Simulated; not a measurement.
Counterpoise correction, worked out

The pair of CO (SMILES [C-]#[O+], atoms 1–2) and CH2F2 (SMILES FCF, atoms 3–7), both closed shells, in one local arrangement (a lower one may exist), relaxed at PBE0-D4/def2-TZVP:

```json
{"atom": "C1", "x (Å)": "-0.0268", "y (Å)": "-0.2982", "z (Å)": "-2.2863"}
{"atom": "O2", "x (Å)": "-0.6920", "y (Å)": "0.2556", "z (Å)": "-3.0016"}
{"atom": "F3", "x (Å)": "-1.0953", "y (Å)": "-0.3527", "z (Å)": "0.8367"}
{"atom": "C4", "x (Å)": "0.1945", "y (Å)": "-0.0362", "z (Å)": "1.0928"}
{"atom": "F5", "x (Å)": "0.4330", "y (Å)": "1.2056", "z (Å)": "0.6126"}
{"atom": "H6", "x (Å)": "0.3457", "y (Å)": "-0.0287", "z (Å)": "2.1756"}
{"atom": "H7", "x (Å)": "0.8409", "y (Å)": "-0.7453", "z (Å)": "0.5702"}
```

Program: an electronic-structure code. Basis: def2-TZVPPD. Cores are frozen in the correlated methods.

CCSD(T) total energies in eV:

| system | geometry | basis functions | energy |
| --- | --- | --- | --- |
| pair | pair | all | -9575.10528 |
| CO | as in the pair | all (partner as ghosts) | -3079.25393 |
| CH2F2 | as in the pair | all (partner as ghosts) | -6495.80462 |
| CO | as in the pair | its own | -3079.24709 |
| CH2F2 | as in the pair | its own | -6495.79820 |
| CO | free (PBE0-D4 minimum) | its own | -3079.24786 |
| CH2F2 | free (PBE0-D4 minimum) | its own | -6495.79736 |

(1) Work out the interaction energy with and without the counterpoise correction, the superposition error, and the binding energy from the relaxed fragments.

T1 diagnostic: at most 0.020.

## Answers

(1) Without correction: -9575.10528 − (-3079.24709) − (-6495.79820) = -0.05999 eV.
With correction (each fragment in the whole basis): -9575.10528 − (-3079.25393) − (-6495.80462) = -0.04673 eV = -1.08 kcal/mol.
The superposition error is the difference, 0.01326 eV, 22 % of the uncorrected value: each fragment borrows its partner's functions.
Deformation from the free shapes: 0.00077 eV for CO and -0.00084 eV for CH2F2 (a small negative value is possible, since the free shapes are minima of another method).
Binding energy from relaxed fragments: -0.04673 + 0.00077 + (-0.00084) = -0.04680 eV = -1.08 kcal/mol (electronic, without zero-point energy; negative means bound). For comparison, the corrected interaction energy by CCSD(T) at an estimated basis limit (MP2 extrapolated from triple and quadruple zeta, plus CCSD(T) − MP2 in triple zeta) is -0.052 eV; triple zeta with the correction binds less.

For scale, one of the runs: CCSD(T)/def2-TZVPPD, 228 basis functions, launched by `dft run in.yaml --threads 4 --pin off --events-out ev --progress --plain --max-ram 9574MiB`. The run took 100 s on 4 CPU threads of an Arm Neoverse V1 (shared host), with 4.2 GiB of host memory at its peak.
